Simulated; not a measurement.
The input, for the program:

```yaml
crystal:
  periodic: [false, false, false]
  atoms:
    - {symbol: W, position_ang: [-0.184046, 0.001330, 0.001173]}
    - {symbol: N, position_ang: [1.920754, -0.013875, -0.012240]}
    - {symbol: H, position_ang: [2.285493, -0.970688, -0.009473]}
    - {symbol: H, position_ang: [2.301080, 0.464914, 0.809128]}
    - {symbol: H, position_ang: [2.290485, 0.456095, -0.843480]}
basis:
  gaussian: {orbitals: def2-SVP}
magnetization: {spin_polarized: false}
correlation: {method: ccsd, electrons: all}
nroots: 3
```

```sh
$ dft run in.yaml --threads 1 --pin off --events-out ev --progress --plain --max-ram 2393MiB
```

**Question.** One thing in this input was set wrong on purpose, beside settings that are merely unusual. What is the gravest fault, and what does the program do?

**Answer.** Unknown input key. How the run ends: refused.
```
Error: YAML parse error: error: line 13 column 1: unknown field `nroots`, expected one of crystal, accuracy, basis, kpoints, hamiltonian, magnetization, projection, total_charge, correlation, batch, efield, external_charges, scf, relax, neb, saddle, md, ramp, phonons, dielectric, real_time, elastic, magnetic_configurations, gw, evaluate, workflow, output, checkpoint, execution
  --> <input>:13:1
   |
11 | magnetization: {spin_polarized: false}
12 | correlation: {method: ccsd, electrons: all}
13 | nroots: 3
   | ^ unknown field `nroots`, expected one of crystal, accuracy, basis, kpoints, hamiltonian, magnetization, projection, total_charge, correlation, batch, efield, external_charges, scf, relax, neb, saddle, md, ramp, phonons, dielectric, real_time, elastic, magnetic_configurations, gw, evaluate, workflow, output, checkpoint, execution
```

The CCSD/def2-SVP run behind this (5 atoms in its input) lasted 0.03 s of wall time on one thread of Arm Neoverse V2. The host was shared with other jobs. The program was a development build.
